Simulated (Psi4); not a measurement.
# wB97X-V/cc-pVTZ run of CH2BN (BH2(CN))

What is the vertical singlet–triplet gap of CH2BN (BH2(CN)) at wB97X-V/cc-pVTZ? 

Program for the calculation: Psi4 1.11.

2 further runs of the same task are left out: 2 set aside as unsound or not needed.

### Step 1. The structure to begin with

CH2BN has 5 atoms, charge 0, and is taken as a singlet. SMILES: `[H]B([H])C#N`. The coordinates come from a GFN2-xTB relaxation.

Bond lengths: B1–C4 1.511 Å, C4–N5 1.149 Å, B1–H2 1.166 Å, B1–H3 1.166 Å. Angles: B1–C4–N5 180.0°, H2–B1–C4 118.9°, H3–B1–C4 118.9°, H2–B1–H3 122.2°.

### Step 2. The energy at wB97X-V/cc-pVTZ

ch2bn.xyz reads:

```xyz
5
CH2BN
B      0.303740     0.527560     0.008500
H      1.468860     0.505990     0.058320
H     -0.298270     1.526000    -0.026970
C     -0.450670    -0.781610    -0.012050
N     -1.023660    -1.777940    -0.027800
```

run.py reads:

```python
import psi4

psi4.set_memory('1600 MB')
psi4.set_num_threads(1)
psi4.set_output_file('psi4.out', False)

with open('ch2bn.xyz') as f:
    atoms = ''.join(f.readlines()[2:])
geom = psi4.geometry('0 1\n' + atoms + 'symmetry c1')

psi4.set_options({
    'basis': 'cc-pVTZ',
    'reference': 'rks',
    'puream': True,
    'e_convergence': 1e-09,
    'd_convergence': 1e-08,
    'scf_type': 'pk',
    'dft_radial_points': 99,
    'dft_spherical_points': 590,
})

e_tot, wfn = psi4.energy('wb97x-v', return_wfn=True)
print(f'total energy {e_tot:.8f} hartree = {e_tot * 27.211386:.5f} eV')
```

Command:

```bash
$ python run.py
```

psi4.out:

```text
[...]
  Running in c1 symmetry.
[...]
  Nuclear repulsion =   46.535006320143779
[...]
  Multiplicity = 1
[...]
  Nalpha       = 10
  Nbeta        = 10
[...]
    Number of basis functions: 118
[...]
   @RKS iter   1:  -118.81206662153936   -1.03028e+00   3.15143e-03 ADIIS/DIIS
[...]
   @RKS iter  11:  -118.87081949492718   -3.56692e-12   2.46964e-09 DIIS
[...]
    Orbital Energies [Eh]
    ---------------------
    Doubly Occupied:
       1A    -14.436630     2A    -10.305281     3A     -6.908349
       4A     -1.055416     5A     -0.745131     6A     -0.568393
       7A     -0.531554     8A     -0.491446     9A     -0.479175
      10A     -0.447447
[...]
  @RKS Final Energy:  -118.87081949492718
   => Energetics <=
    Nuclear Repulsion Energy =             46.5350063201437791
    One-Electron Energy =                -251.0257941665074384
    Two-Electron Energy =                  97.3239330722501279
    DFT Exchange-Correlation Energy =     -11.7862315158907585
    Empirical Dispersion Energy =           0.0000000000000000
    VV10 Nonlocal Energy =                  0.0822667950771384
    Total Energy =                       -118.8708194949271757
[...]
 Multipole Moments:
 ------------------------------------------------------------------------------------
     Multipole            Electronic (a.u.)      Nuclear  (a.u.)        Total (a.u.)
 ------------------------------------------------------------------------------------
 L = 1.  Multiply by 2.5417464519 to convert [e a0] to [Debye]
 Dipole X            :         -0.6307122            1.1688179            0.5381058
 Dipole Y            :         -1.0938101            2.0286781            0.9348679
 Dipole Z            :         -0.0159654            0.0309818            0.0150164
 Magnitude           :                                                    1.0787777
[...]
```

The script printed:

```text
total energy -118.87081949 hartree = -3234.63975 eV
```

Wall time 41 s (1 thread of AMD EPYC 9R45 (Zen 5), shared host); peak memory 0.91 GiB.

### Step 3. The triplet

ch2bn.dat reads:

```
memory 1600 mb

molecule {
  0 3
  B      0.303740     0.527560     0.008500
  H      1.468860     0.505990     0.058320
  H     -0.298270     1.526000    -0.026970
  C     -0.450670    -0.781610    -0.012050
  N     -1.023660    -1.777940    -0.027800
  symmetry c1
}

set {
  reference            uks
  puream               true
  e_convergence        1e-09
  d_convergence        1e-08
  scf_type             pk
  dft_radial_points    99
  dft_spherical_points 590
  maxiter              200
}

E, wfn = energy('wb97x-v/cc-pVTZ', return_wfn=True)
```

Command:

```bash
$ psi4 ch2bn.dat ch2bn.out -n 1
```

ch2bn.out:

```text
[...]
  Running in c1 symmetry.
[...]
  Nuclear repulsion =   46.535006320143779
[...]
  Multiplicity = 3
[...]
  Nalpha       = 11
  Nbeta        = 9
[...]
    Number of basis functions: 118
[...]
   @UKS iter   1:  -118.61494074620771   -8.33151e-01   3.37792e-03 DIIS/ADIIS
[...]
   @UKS iter  16:  -118.70318047103007   -7.24754e-12   4.20841e-09 DIIS
[...]
   @S^2 Observed:                2.024127653E+00
[...]
    Orbital Energies [Eh]
    ---------------------
    Alpha Occupied:
       1A    -14.488149     2A    -10.365113     3A     -6.854895
       4A     -1.134820     5A     -0.753186     6A     -0.586508
       7A     -0.570457     8A     -0.543999     9A     -0.531743
      10A     -0.496228    11A     -0.284728
    Alpha Virtual:
      12A      0.064483    13A      0.124092    14A      0.145212
      15A      0.186239    16A      0.205717    17A      0.207403
      18A      0.270243    19A      0.274971    20A      0.296216
      21A      0.421568    22A      0.427227    23A      0.437979
      24A      0.457425    25A      0.481645    26A      0.547756
[...]
  @UKS Final Energy:  -118.70318047103007
   => Energetics <=
    Nuclear Repulsion Energy =             46.5350063201437791
    One-Electron Energy =                -250.4985517612260253
    Two-Electron Energy =                  96.9285607951791093
    DFT Exchange-Correlation Energy =     -11.7500562433929900
    Empirical Dispersion Energy =           0.0000000000000000
    VV10 Nonlocal Energy =                  0.0818604182660699
    Total Energy =                       -118.7031804710300662
[...]
 Multipole Moments:
 ------------------------------------------------------------------------------------
     Multipole            Electronic (a.u.)      Nuclear  (a.u.)        Total (a.u.)
 ------------------------------------------------------------------------------------
 L = 1.  Multiply by 2.5417464519 to convert [e a0] to [Debye]
 Dipole X            :         -0.9784589            1.1688179            0.1903591
 Dipole Y            :         -1.6972983            2.0286781            0.3313798
 Dipole Z            :         -0.0259512            0.0309818            0.0050306
 Magnitude           :                                                    0.3821969
[...]
```

Run time: 65 s. Hardware: 1 thread of AMD EPYC 9R45 (Zen 5), shared host; peak memory 0.91 GiB.

### Step 4. Summary of results

At wB97X-V/cc-pVTZ:

```
                                        quantity          value
                           singlet: total energy  -118.87082 Eh
                          singlet: dipole moment         2.74 D
                            singlet: HOMO energy      -12.18 eV
                            singlet: LUMO energy       -1.02 eV
                          singlet: HOMO–LUMO gap       11.16 eV
                           triplet: total energy  -118.70318 Eh
                          triplet: dipole moment         0.97 D
     triplet: HOMO energy (highest over α and β)       -7.75 eV
      triplet: LUMO energy (lowest over α and β)       -5.68 eV
                                   triplet: ⟨S²⟩          2.024
vertical energy of the triplet above the singlet       4.562 eV
```

At this shape the triplet lies 4.56 eV (105 kcal/mol) above the singlet.
